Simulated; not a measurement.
# CH3BO: the cost of one run

Computed with an electronic-structure code through its Python package. Level of theory: PBE0/def2-SVP.

## 1. The structure

Bond lengths: B1–C2 1.540 Å, B1–O3 1.526 Å, C2–O3 1.395 Å, B1–H4 1.122 Å, C2–H5 1.122 Å, C2–H6 1.104 Å. Angles: B1–C2–O3 62.4°, B1–C2–H5 114.9°, B1–C2–H6 116.4°, O3–C2–H5 112.4°, O3–C2–H6 111.8°, H5–C2–H6 123.2°, C2–B1–O3 54.1°, C2–B1–H4 140.2°, O3–B1–H4 146.9°, B1–O3–C2 63.5°.

No structure file is read: the coordinates are typed or built in the script.

## 2. The code

ch3bo.py

```python
"""Binding of a CH3BO dimer at a trial geometry."""

import dft as az

BASIS = "def2-SVP"
XC = "pbe0"

FIRST = [
    ("B", (-0.6535, -0.3693, -0.5656)),
    ("C", (0.5117, 0.2123, 0.2563)),
    ("O", (-0.5602, 1.0568, -0.0313)),
    ("H", (-1.2686, -1.3037, -0.6457)),
    ("H", (1.4278, 0.4668, -0.3391)),
    ("H", (0.5429, -0.0627, 1.3253)),
]
SECOND = [
    ("B", (1.4934, 0.8463, -4.6639)),
    ("C", (0.8642, 0.3532, -3.3477)),
    ("O", (2.1262, 0.9426, -3.2789)),
    ("H", (1.2087, 1.3845, -5.6057)),
    ("H", (0.9024, -0.7574, -3.1938)),
    ("H", (0.0847, 0.9981, -2.905)),
]

def energy(atoms, ghosts=()):
    molecule = az.Crystal.molecule()
    for symbol, xyz in atoms:
        molecule = molecule.atom(symbol, xyz)
    calc = molecule.calculation().basis(gaussian=BASIS).functional(XC)
    deck = calc.input()
    if ghosts:
        deck = deck.set(az.key.basis.gaussian.ghost_atoms, [{"symbol": s, "position_ang": list(xyz)} for s, xyz in ghosts])
    return az.Session.from_dict(deck).plan().execute().report["free_energy_ev"]


def main() -> None:
    # monomers in their own basis and in the basis of the dimer
    both = energy(FIRST + SECOND)
    alone = energy(FIRST) + energy(SECOND)
    ghosted = energy(FIRST, SECOND) + energy(SECOND, FIRST)
    print(f"dimer {both:.6f} eV")
    print(f"interaction, uncorrected   {23.060548 * (both - alone):8.3f} kcal/mol")
    print(f"interaction, counterpoise  {23.060548 * (both - ghosted):8.3f} kcal/mol")
    print(f"basis-set superposition    {23.060548 * (alone - ghosted):8.3f} kcal/mol")


if __name__ == "__main__":
    main()
```

## 3. The input behind the calls

The engine receives this input (first run):

```yaml
crystal:
  periodic: [false, false, false]
  atoms:
    - { symbol: B, position_ang: [-0.6535, -0.3693, -0.5656] }
    - { symbol: C, position_ang: [0.5117, 0.2123, 0.2563] }
    - { symbol: O, position_ang: [-0.5602, 1.0568, -0.0313] }
    - { symbol: H, position_ang: [-1.2686, -1.3037, -0.6457] }
    - { symbol: H, position_ang: [1.4278, 0.4668, -0.3391] }
    - { symbol: H, position_ang: [0.5429, -0.0627, 1.3253] }
    - { symbol: B, position_ang: [1.4934, 0.8463, -4.6639] }
    - { symbol: C, position_ang: [0.8642, 0.3532, -3.3477] }
    - { symbol: O, position_ang: [2.1262, 0.9426, -3.2789] }
    - { symbol: H, position_ang: [1.2087, 1.3845, -5.6057] }
    - { symbol: H, position_ang: [0.9024, -0.7574, -3.1938] }
    - { symbol: H, position_ang: [0.0847, 0.9981, -2.905] }
basis:
  gaussian:
    orbitals: def2-SVP
hamiltonian:
  xc: pbe0
```

## 4. Running it

Started as:

```sh
> python ch3bo.py
```

Q: Estimate wall time and peak memory on 1 thread of Intel Xeon Platinum 8488C (Sapphire Rapids), shared host.

About 13 s, with a peak of 0.26 GiB.
